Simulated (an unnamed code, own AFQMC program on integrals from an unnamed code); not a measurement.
**C2H6AlBrO, singlet, reference energies and how methods fare**

```xyz
11

C    -0.8915   -0.1398   -1.4410
C    -0.2779   -0.7212   -0.1686
Al    0.7200    0.4909    0.9807
O     1.4112   -0.0987    2.4158
Br    0.9954    2.6853    0.4673
H    -0.1268    0.2921   -2.1056
H    -1.4326   -0.9053   -2.0207
H    -1.6072    0.6677   -1.2201
H     0.4094   -1.5540   -0.4078
H    -1.0553   -1.1810    0.4694
H     1.9205    0.4071    3.0512
```

Geometry: a PBE0/def2-SVP stationary point, not shown to be a minimum. Basis def2-SVP. Only valence electrons are correlated. AFQMC by an in-house program on the Cholesky factors that the unnamed code writes for its CCSD(T) run. ph-AFQMC/CISD is guided by a CISD state made of CCSD amplitudes; releasing the constraint for a short imaginary time cuts its bias at the price of noise, slowly where states lie close. ± is one standard error of the sampling. No spin–orbit coupling.

Best estimates are CCSD(T) at the basis-set limit (def2-TZVPP/QZVPP) plus the step from CCSD(T) to the highest rung at hand in def2-SVP, named in the table (released AFQMC can keep some 10 meV of bias). Fragments are relaxed and keep their bonds. No zero-point, core-correlation or spin–orbit terms, no scalar relativity below Rb. Other levels are in def2-SVP, the functionals in def2-TZVP; a dash marks a level that is missing or breaks spin symmetry for a member.

Cautions: inner d shell frozen; no relativity below Rb; no spin-orbit coupling; C₂H₆AlBrO (singlet): the released value is read at 0.90 1/Eh with a noise of 13 meV, more than in the cases checked (meV from the phaseless value at times in 1/Eh: -2 ± 9 at 0.21, -8 ± 10 at 0.42, -12 ± 13 at 0.63, 15 ± 13 at 0.90); C₂H₅AlBr (doublet): the released value is read at 0.90 1/Eh (meV from the phaseless value at times in 1/Eh: 2 ± 7 at 0.21, -3 ± 8 at 0.42, -15 ± 8 at 0.63, -4 ± 9 at 0.90); HO (doublet): full CI with its own frozen core.

| process | best estimate (eV) | highest rung |
| --- | --- | --- |
| Al3–O4 → C2H5AlBr (doublet) + HO (doublet) | 5.80 ± 0.02 | released AFQMC |
| to free atoms | 42.72 ± 0.01 | released AFQMC |

Errors against the best estimates in eV, the processes numbered in the order above:

| level | error, 1 | error, 2 |
| --- | --- | --- |
| MP2 | -0.06 | -1.69 |
| CCSD(T) | -0.36 | -2.27 |
| ph-AFQMC/CISD | -0.33 ± 0.01 | -2.22 ± 0.008 |
| CCSD(T)/CBS | 0.00 | -0.02 |
| PBE | -0.29 | 0.08 |
| r2SCAN | -0.30 | -0.08 |
| PBE0 | -0.37 | -0.46 |
| B3LYP | -0.34 | -0.77 |
| wB97M-V | -0.04 | -0.19 |
| B2PLYP | -0.18 | -0.86 |

Cost at the first geometry (cards were shared with other jobs): PBE0/def2-SVP, 7.5 s on 1 thread of AMD EPYC 7R13 Processor (Zen 3) (shared host); RCCSD(T)/def2-SVP, 6 s on 1 × NVIDIA H100 80GB HBM3 with 1 thread of AMD EPYC 7R13 Processor (Zen 3), on a shared host; CCSD(T)/def2-QZVPP, 100 s on 1 × NVIDIA H100 80GB HBM3 with 1 thread of AMD EPYC 7R13 Processor (Zen 3) (shared host).

Best estimates are given only where the step beyond CCSD(T) is under 0.3 eV and no member's determinant is very poor (T1 over 0.05, or 0.07 for open shells, ⟨S²⟩ too high by 0.3, two states mixed), so the hardest cases are missing from such tables.

The functionals ran in a triple-zeta set and keep a basis error of their own, a few kJ/mol for each bond in atomization energies and more for double hybrids, so close places among them and the extrapolated levels can swap.

Each member of a difference takes its own highest rung, so a best estimate needn't equal the limit plus the step of one row. Released energies are given only where the last usable release times agree within the noise; a slower fall can still hide under it.
